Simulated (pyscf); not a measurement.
Elementary routes open to NH₃ + H₂N–SiH₂–F in the gas phase (singlet surface):
A. H₂N–SiH₂–NH₂ + HF (H–N, F–Si broken; N–Si, F–H formed)
B. H₂N–SiH(NH₂)–F + H₂ (H–Si, H–N broken; N–Si, H–H formed)

Optimised with ωB97X-D3(BJ)/def2-SVP in PySCF.

Task: Rank the routes by free-energy barrier at 900 K, lowest first, for ωB97M-D3(BJ)/def2-TZVP energies (ideal gas, 1 atm, RRHO with modes under 100 cm⁻¹ raised to 100, one conformer, R ln 2 for chiral ones without a mode under 150 cm⁻¹).

Result: A (59.9 kcal/mol), B (64.7 kcal/mol)

Route A is the fastest of these, ahead of the next by 4.8 kcal/mol. The most stable products are those of B (ΔG = -12.9 kcal/mol), whose barrier is 4.8 kcal/mol higher: the kinetic and the thermodynamic product differ. At 298 K A is still the fastest. A: On the reactant side the descent ends in an adduct with a N–Si contact, 12.4 kcal/mol over the separated species and 15.5 kcal/mol under the saddle at ωB97X-D3(BJ)/def2-TZVP. On the product side the descent ends in a bound adduct, 10.4 kcal/mol under the separated species and 15.6 kcal/mol under the saddle at ωB97X-D3(BJ)/def2-TZVP. Only these routes are compared; each barrier is that of the saddle found, and lower ones may exist.
